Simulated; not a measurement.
Basis-set extrapolation for `FC1C=N1` (PBE0-D4/def2-TZVP geometry, frozen core). Multiplicity 1, RHF reference.

|  | def2-TZVPP | def2-QZVPP |
| --- | --- | --- |
| HF | -230.796329 | -230.806528 |
| MP2 correlation | -0.756490 | -0.814513 |
| CCSD(T) correlation | -0.799894 | not run |

Energies in hartree. Use E(X) = E(∞) + A·exp(−7.88·√X) for Hartree–Fock and E(X) = E(∞) + B·X^(−2.97) for correlation, with X = 3 and 4, and add CCSD(T) minus MP2 of the smaller set to the MP2 limit.

What is the CCSD(T) energy at the basis-set limit?

HF limit: -230.806528 + (-0.010199) × 0.13774 = -230.80793. MP2 limit: -0.814513 + (-0.058023) × 0.74074 = -0.85749. Higher-order term: -0.799894 − (-0.756490) = -0.04340. Total: -231.70882 hartree, 295.6 kJ/mol below CCSD(T)/def2-TZVPP.

Wall times of runs on this molecule (6 atoms): PBE0-D4/def2-TZVPP single point, 1.4 s; PBE0-D4/def2-TZVP vibrational analysis, 44 s. They ran on 2 threads of Arm Neoverse V1. The hosts were shared with other jobs. The program was a development build.
